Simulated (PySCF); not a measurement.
Isomers C$_{4}$H$_{8}$O$_{2}$:

A. `InChI=1S/C4H8O2/c1-3-4(5)6-2/h3H2,1-2H3`
B. SMILES C1COCCO1
C. `CC(C)C(=O)O`

Spectrum 1. ¹H NMR (300 MHz, computed): δ 3.71 (s, 8H). ¹³C{¹H} NMR (computed): δ 71.2 (CH2).

Spectrum 2. ¹H NMR (300 MHz, computed): δ 3.85 (s, 3H), 2.34 (q, 2H), 1.12 (t, 3H). ¹³C{¹H} NMR (computed): δ 181.2 (C), 53.6 (CH3), 30.3 (CH2), 10.6 (CH3).

Spectrum 3. ¹H NMR (300 MHz, computed): δ 5.97 (br s, 1H), 2.56 (sept, 1H), 1.25 (d, 6H). ¹³C{¹H} NMR (computed): δ 182.5 (C), 36.4 (CH), 21.7 (CH3).

PySCF 2.14.0 with density-fitted response routines calculation with GIAO PBE0/pcSseg-1 shieldings and geometry from GFN2-xTB; one computed conformer, no solvent model, fast rotation and ring inversion assumed for equivalent nuclei, non-relativistic Hamiltonian.

References, each an isolated molecule treated in the same way: ¹H, ¹³C vs TMS. Where no couplings were computed, multiplicities follow the n + 1 count of equivalent neighbours, and m marks all less simple cases (inequivalent or close neighbours, rings, F or P nearby). Acid and N–H amide carbonyl carbons lie up to 10 ppm further downfield in solution (hydrogen bonding). Shifts are as computed. Against solution values, carbons near 30 ppm lie about +3 ppm off and those near 130 ppm about +5 ppm. Of 1211 compounds with measured shifts, 218 miss one by over three times the rms of a fit or turn the order of signals round; such compounds aren't used in these exercises. OH and NH positions are gas-phase values without hydrogen bonding to other molecules.

Task: Match each spectrum to its structure.

Result: 1–B, 2–A, 3–C.

- Spectrum 1 (B): a single ¹³C signal, at 71.2 ppm (sp3 CH2 bonded to O); δH 3.71 is the hydrogen on an sp3 CH2 bonded to O.
- Spectrum 2 (A): 4 ¹³C signals; δC 181.2 is an ester carbonyl carbon; δC 53.6 is a methyl carbon bonded to O.
- Spectrum 3 (C): 3 ¹³C signals; δC 182.5 is a carboxylic acid carbon; δC 36.4 is an sp3 CH α to a carbonyl.

Cost: 3 timed runs behind this (PBE0/pcSseg-1 NMR shielding; inputs of 14 atoms) needed 8.8 to 19 s of wall time each, on one thread (processor not recorded).
